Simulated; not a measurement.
## GeBO, doublet: the ladder up to UCCSDT(Q)

Geometry: displaced at random from a stationary point.

```
atom    x (Å)    y (Å)    z (Å)
  Ge  -0.0154  -0.0090   1.8202
   B  -0.0163  -0.0252  -0.2852
   O   0.0317   0.0342  -1.5350
```

Basis cc-pVDZ. Only valence electrons are correlated (noble-gas cores and the filled d shells of p-block atoms frozen), which leaves 13 electrons in 39 orbitals. Prefix R: restricted or restricted open-shell reference; prefix U: unrestricted. No spin–orbit coupling is included, and no scalar relativity.

Full CI isn't at hand for all of this; UCCSDT(Q) serves as the reference, and is uncertain by the last step of the cluster series or more.

The UHF ⟨S²⟩ is 0.763 and the T1 diagnostic (RCCSD) is 0.0274. The largest doubles amplitude (RCCSD) is 0.068 and the T1 diagnostic (UCCSD) is 0.0260.

Problem. From what is known of these methods and the diagnostics, rank them by the size of their error in total energy against UCCSDT(Q) in cc-pVDZ, smallest first (an estimate: the text doesn't fix the numbers).
A. UCCSDT
B. UCCSD(T)
C. UMP2
D. UCCSD
E. UHF

Solution. A (3.8 kJ/mol), B (6.6 kJ/mol), D (41.5 kJ/mol), C (87.4 kJ/mol), E (920.0 kJ/mol).

All errors are against UCCSDT(Q) in cc-pVDZ. Within each family the higher level lies nearer, as is usual though not guaranteed.

Run times: 102 timed runs behind this (inputs of 3 atoms) took 0.66 s to 2 min of wall time each (median 12 s), on one thread of Intel Xeon at 2.8 GHz. Of these: CCSD(T)/cc-pVDZ (11 runs), 5.5 to 60 s each; CCSDT(Q)/cc-pVDZ (11 runs), 16 s to 2 min each. This isn't a like-for-like benchmark. The hosts were shared, and the program was a development build.
